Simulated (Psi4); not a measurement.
# CN− (SMILES [C-]#N) at wB97X-V/aug-cc-pVTZ

Aim: the vertical singlet–triplet gap of CN− at wB97X-V/aug-cc-pVTZ, from 2 runs. 

Program for the calculation: Psi4 1.11.

1 further run of the same task is left out (it didn't finish).

## Step 1: Starting point

CN−: 2 atoms, total charge -1, spin state singlet. SMILES: `[C-]#N`. Geometry: relaxed at PBE0-D4/def2-TZVPD.

Bond lengths: C1–N2 1.170 Å.

## Step 2: A single-point energy at wB97X-V/aug-cc-pVTZ

Input file input.json:

```json
{
 "schema_name": "qcschema_input",
 "schema_version": 1,
 "molecule": {
  "schema_name": "qcschema_molecule",
  "schema_version": 2,
  "symbols": ["C", "N"],
  "geometry": [0.94429614, -0.30556871, 0.48622653, -0.94429614, 0.30556871, -0.48622653],
  "molecular_charge": -1,
  "molecular_multiplicity": 1,
  "fix_symmetry": "c1"
 },
 "driver": "energy",
 "model": {
  "method": "wb97x-v",
  "basis": "aug-cc-pVTZ"
 },
 "keywords": {
  "reference": "rks",
  "puream": true,
  "e_convergence": 1e-09,
  "d_convergence": 1e-08,
  "scf_type": "pk",
  "dft_radial_points": 99,
  "dft_spherical_points": 590
 }
}
```

Launch:

```
$ psi4 --qcschema input.json -n 1 --memory 1600MB
```

stdout:

```text
[...]
  Running in c1 symmetry.
[...]
  Nuclear repulsion =   19.000956390798841
[...]
  Multiplicity = 1
[...]
  Nalpha       = 7
  Nbeta        = 7
[...]
    Number of basis functions: 92
[...]
   @RKS iter   1:   -92.69474848287970   -8.25948e-01   6.31969e-03 ADIIS/DIIS
[...]
   @RKS iter  10:   -92.86077634933496   -5.14149e-11   6.78977e-09 DIIS
[...]
    Orbital Energies [Eh]
    ---------------------
    Doubly Occupied:
       1A    -14.133372     2A    -10.010035     3A     -0.751021
       4A     -0.269291     5A     -0.178217     6A     -0.178217
       7A     -0.147388
[...]
  @RKS Final Energy:   -92.86077634933496
   => Energetics <=
    Nuclear Repulsion Energy =             19.0009563907988408
    One-Electron Energy =                -166.5939014098898667
    Two-Electron Energy =                  63.3367680077285016
    DFT Exchange-Correlation Energy =      -8.6621849352705276
    Empirical Dispersion Energy =           0.0000000000000000
    VV10 Nonlocal Energy =                  0.0575855972980830
    Total Energy =                        -92.8607763493349694
[...]
 Multipole Moments:
 ------------------------------------------------------------------------------------
     Multipole            Electronic (a.u.)      Nuclear  (a.u.)        Total (a.u.)
 ------------------------------------------------------------------------------------
 L = 1.  Multiply by 2.5417464519 to convert [e a0] to [Debye]
 Dipole X            :          0.0000000           -0.0000000            0.0000000
 Dipole Y            :         -0.0000000            0.0000000           -0.0000000
 Dipole Z            :         -0.2344656            0.0015679           -0.2328977
 Magnitude           :                                                    0.2328977
[...]
```

The result, in JSON:

```text
{
 "driver": "energy",
 "model": {
  "method": "wb97x-v",
  "basis": "aug-cc-pVTZ"
 },
 "success": true,
 "return_result": -92.86077634933496,
 "properties": {
  "calcinfo_nbasis": 92,
  "calcinfo_nmo": 92,
  "calcinfo_nalpha": 7,
  "calcinfo_nbeta": 7,
  "calcinfo_natom": 2,
  "nuclear_repulsion_energy": 19.00095639079884,
  "return_energy": -92.86077634933496,
  "scf_one_electron_energy": -166.59390140988987,
  "scf_two_electron_energy": 63.3367680077285,
  "scf_vv10_energy": 0.057585597298083005,
  "scf_xc_energy": -8.662184935270528,
  "scf_dipole_moment": [4.823493698134718e-15, -2.354722765440257e-15, -0.23289773958931742],
  "scf_total_energy": -92.86077634933496,
  "scf_iterations": 10
 }
}
```

Run time: 13 s. Hardware: 1 thread of INTEL XEON PLATINUM 8581C at 2.10GHz (Emerald Rapids), shared host; peak memory 0.72 GiB.

## Step 3: The triplet

Input file input.dat:

```
memory 1.6 GB

molecule system {
  -1 3
  C      0.94429614    -0.30556871     0.48622653
  N     -0.94429614     0.30556871    -0.48622653
  units bohr
  symmetry c1
}

set reference uks
set puream true
set e_convergence 1e-09
set d_convergence 1e-08
set scf_type pk
set dft_radial_points 99
set dft_spherical_points 590
set maxiter 200

e, wfn = energy("wb97x-v/aug-cc-pVTZ", return_wfn=True)
```

Launch:

```
$ psi4 input.dat output.dat -n 1
```

output.dat:

```text
[...]
  Running in c1 symmetry.
[...]
  Nuclear repulsion =   19.000956390798841
[...]
  Multiplicity = 3
[...]
  Nalpha       = 8
  Nbeta        = 6
[...]
    Number of basis functions: 92
[...]
   @UKS iter   1:   -92.40111229135759   -5.32312e-01   7.43002e-03 ADIIS/DIIS
[...]
   @UKS iter  59:   -92.64656661566532   -9.10916e-12   9.96046e-09 DIIS
[...]
   @S^2 Observed:                2.005672567E+00
[...]
    Orbital Energies [Eh]
    ---------------------
    Alpha Occupied:
       1A    -14.241553     2A    -10.171573     3A     -0.869510
       4A     -0.406093     5A     -0.301657     6A     -0.292045
       7A     -0.282286     8A      0.062976
    Alpha Virtual:
       9A      0.189494    10A      0.209855    11A      0.210860
      12A      0.253880    13A      0.268594    14A      0.281009
      15A      0.298584    16A      0.317842    17A      0.391688
      18A      0.450089    19A      0.450548    20A      0.512771
      21A      0.545622    22A      0.550982    23A      0.609435
      24A      0.612129    25A      0.632108    26A      0.666783
[...]
  @UKS Final Energy:   -92.64656661566532
   => Energetics <=
    Nuclear Repulsion Energy =             19.0009563907988408
    One-Electron Energy =                -164.9610568440500344
    Two-Electron Energy =                  61.8477284809353591
    DFT Exchange-Correlation Energy =      -8.5918387424143656
    Empirical Dispersion Energy =           0.0000000000000000
    VV10 Nonlocal Energy =                  0.0576440990648778
    Total Energy =                        -92.6465666156653214
[...]
 Multipole Moments:
 ------------------------------------------------------------------------------------
     Multipole            Electronic (a.u.)      Nuclear  (a.u.)        Total (a.u.)
 ------------------------------------------------------------------------------------
 L = 1.  Multiply by 2.5417464519 to convert [e a0] to [Debye]
 Dipole X            :         -0.0000000           -0.0000000           -0.0000000
 Dipole Y            :         -0.0000000            0.0000000           -0.0000000
 Dipole Z            :         -1.3488238            0.0015679           -1.3472560
 Magnitude           :                                                    1.3472560
[...]
```

It took 69 s on 1 thread of INTEL XEON PLATINUM 8581C at 2.10GHz (Emerald Rapids), shared host; peak memory 0.73 GiB.

## Step 4: Summary of results

At wB97X-V/aug-cc-pVTZ:

```
                                                      quantity         value
                                         singlet: total energy  -92.86078 Eh
                                          singlet: HOMO energy      -4.01 eV
                                          singlet: LUMO energy       5.73 eV
singlet: HOMO–LUMO gap (to an unbound level, set by the basis)       9.74 eV
                                         triplet: total energy  -92.64657 Eh
                   triplet: HOMO energy (highest over α and β)       1.71 eV
                                                 triplet: ⟨S²⟩         2.006
              vertical energy of the triplet above the singlet      5.829 eV
```

What this shows: At this shape the triplet lies 5.83 eV (134 kcal/mol) above the singlet. For an anion a state so high probably lies above electron detachment. The HOMO (triplet) lies at positive energy, 1.71 eV; only total energies tell whether the electron is bound.
